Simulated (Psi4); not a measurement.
**C2HNa (SMILES C#[C][Na]) at SCAN/cc-pVQZ-DK (sfX2C, density fitting, sweep point 3)**

Aim: the vertical ionisation energy of C2HNa at SCAN/cc-pVQZ-DK (sfX2C, density fitting, sweep point 3), from 2 runs. 

Program for the calculation: Psi4 1.11.

**1. The molecule**

C2HNa has 4 atoms, charge 0, and is taken as a singlet. As SMILES, `C#[C][Na]`. The shape is that of a PBE0-D4/def2-TZVP optimisation.

Bond lengths: C1–C2 1.222 Å, C2–Na3 2.213 Å, C1–H4 1.067 Å. Angles: C1–C2–Na3 180.0°, C2–C1–H4 180.0°.

**2. The energy at SCAN/cc-pVQZ-DK (sfX2C, density fitting, sweep point 3)**

The input, input.in:

```
memory 1600 mb

molecule molecule1 {
  0 1
  C     -0.068600     0.869500    -0.131400
  C      0.043900    -0.335200     0.040400
  Na     0.247400    -2.516600     0.351600
  H     -0.167300     1.921800    -0.281000
  symmetry c1
}

set basis cc-pVQZ-DK
set reference rks
set puream true
set scf_type df
set dft_radial_points 99
set dft_spherical_points 590
set relativistic x2c

energy_value, wavefunction = energy("scan", return_wfn=True)
print_variables()
```

The run is started by

```console
$ psi4 -i input.in -o input.out -n 1
```

input.out (excerpt; [...] marks lines left out):

```text
[...]
  Running in c1 symmetry.
[...]
  Nuclear repulsion =   47.193384111832209
[...]
  Multiplicity = 1
[...]
  Nalpha       = 12
  Nbeta        = 12
[...]
    Number of basis functions: 199
[...]
    WARNING: The X2C and Dirac Hamiltonians have substatially different eigenvalues!
             This is probably caused by the recontraction of the basis set.
[...]
   @DF-RKS iter   1:  -238.86922601033811   -3.18219e-01   4.09526e-03 DIIS/ADIIS
[...]
   @DF-RKS iter   9:  -239.25439379005579   -4.94113e-08   1.97485e-07 DIIS
[...]
    Orbital Energies [Eh]
    ---------------------
    Doubly Occupied:
       1A    -38.278947     2A     -9.948145     3A     -9.936964
       4A     -2.194562     5A     -1.103894     6A     -1.103894
       7A     -1.098752     8A     -0.621033     9A     -0.429627
      10A     -0.214668    11A     -0.179937    12A     -0.179937
[...]
  @DF-RKS Final Energy:  -239.25439379005579
   => Energetics <=
    Nuclear Repulsion Energy =             47.1933841118322093
    One-Electron Energy =                -425.7423864226760770
    Two-Electron Energy =                 164.9245923655166166
    DFT Exchange-Correlation Energy =     -25.6299838447285175
    Empirical Dispersion Energy =           0.0000000000000000
    VV10 Nonlocal Energy =                  0.0000000000000000
    Total Energy =                       -239.2543937900557864
[...]
 Multipole Moments:
 ------------------------------------------------------------------------------------
     Multipole            Electronic (a.u.)      Nuclear  (a.u.)        Total (a.u.)
 ------------------------------------------------------------------------------------
 L = 1.  Multiply by 2.5417464519 to convert [e a0] to [Debye]
 Dipole X            :          0.6665531           -0.3884536            0.2780995
 Dipole Y            :         -7.1415027            4.1574887           -2.9840139
 Dipole Z            :          1.0185446           -0.5925617            0.4259829
 Magnitude           :                                                    3.0270679
[...]
```

Run time: 29 s. Hardware: 1 thread of Intel Xeon 6975P-C (Granite Rapids), shared host; peak memory 1.5 GiB.

**3. The doublet cation at the same level**

The input, calc.dat:

```
memory 1600 MB

molecule {
  1 2
  C     -0.068600     0.869500    -0.131400
  C      0.043900    -0.335200     0.040400
  Na     0.247400    -2.516600     0.351600
  H     -0.167300     1.921800    -0.281000
  symmetry c1
}

set basis cc-pVQZ-DK
set reference uks
set puream true
set scf_type df
set dft_radial_points 99
set dft_spherical_points 590
set maxiter 150
set relativistic x2c

energy('scan')
```

The run is started by

```console
$ psi4 -n 1 calc.dat calc.out
```

calc.out (excerpt; [...] marks lines left out):

```text
[...]
  Running in c1 symmetry.
[...]
  Nuclear repulsion =   47.193384111832209
[...]
  Multiplicity = 2
[...]
  Nalpha       = 12
  Nbeta        = 11
[...]
    Number of basis functions: 199
[...]
   @DF-UKS iter   1:  -238.81716376919724   -2.66157e-01   2.55294e-03 ADIIS/DIIS
[...]
   @DF-UKS iter   8:  -238.95281944851536   -1.90232e-07   7.08653e-07 DIIS
[...]
   @S^2 Observed:                7.550423091E-01
[...]
    Orbital Energies [Eh]
    ---------------------
    Alpha Occupied:
       1A    -38.475655     2A    -10.293085     3A    -10.268701
       4A     -2.389326     5A     -1.298482     6A     -1.298235
       7A     -1.295153     8A     -0.979039     9A     -0.731708
      10A     -0.542437    11A     -0.506211    12A     -0.490038
    Alpha Virtual:
      13A     -0.239397    14A     -0.202811    15A     -0.174481
      16A     -0.103865    17A     -0.100045    18A     -0.099386
      19A     -0.082580    20A     -0.060982    21A     -0.041719
      22A     -0.040272    23A     -0.030975    24A     -0.025230
      25A     -0.025210    26A     -0.021383    27A     -0.017225
[...]
  @DF-UKS Final Energy:  -238.95281944851536
   => Energetics <=
    Nuclear Repulsion Energy =             47.1933841118322093
    One-Electron Energy =                -419.3717363161885032
    Two-Electron Energy =                 158.6318971348086393
    DFT Exchange-Correlation Energy =     -25.4063643789676661
    Empirical Dispersion Energy =           0.0000000000000000
    VV10 Nonlocal Energy =                  0.0000000000000000
    Total Energy =                       -238.9528194485153563
[...]
 Multipole Moments:
 ------------------------------------------------------------------------------------
     Multipole            Electronic (a.u.)      Nuclear  (a.u.)        Total (a.u.)
 ------------------------------------------------------------------------------------
 L = 1.  Multiply by 2.5417464519 to convert [e a0] to [Debye]
 Dipole X            :          0.4642967           -0.3884536            0.0758431
 Dipole Y            :         -4.9707251            4.1574887           -0.8132364
 Dipole Z            :          0.7085808           -0.5925617            0.1160191
 Magnitude           :                                                    0.8249643
[...]
```

Wall time 42 s (1 thread of Intel Xeon 6975P-C (Granite Rapids), shared host); peak memory 1.5 GiB.

**4. Summary of results**

Level: SCAN/cc-pVQZ-DK (sfX2C, density fitting, sweep point 3).

| quantity | value |
| --- | --- |
| singlet C2HNa: total energy | -239.25439 Eh |
| singlet C2HNa: dipole moment | 7.69 D |
| singlet C2HNa: HOMO energy | -4.90 eV |
| singlet C2HNa: LUMO energy | -1.30 eV |
| singlet C2HNa: HOMO–LUMO gap | 3.60 eV |
| doublet cation: total energy | -238.95282 Eh |
| doublet cation: HOMO energy (highest over α and β) | -13.09 eV |
| doublet cation: LUMO energy (lowest over α and β) | -11.68 eV |
| doublet cation: ⟨S²⟩ | 0.755 |
| vertical ionisation energy (to the doublet cation) | 8.206 eV |

Removing an electron at fixed nuclei costs 8.21 eV (792 kJ/mol). The negative HOMO energy of the first species, 4.90 eV, lies 3.31 eV below that difference.
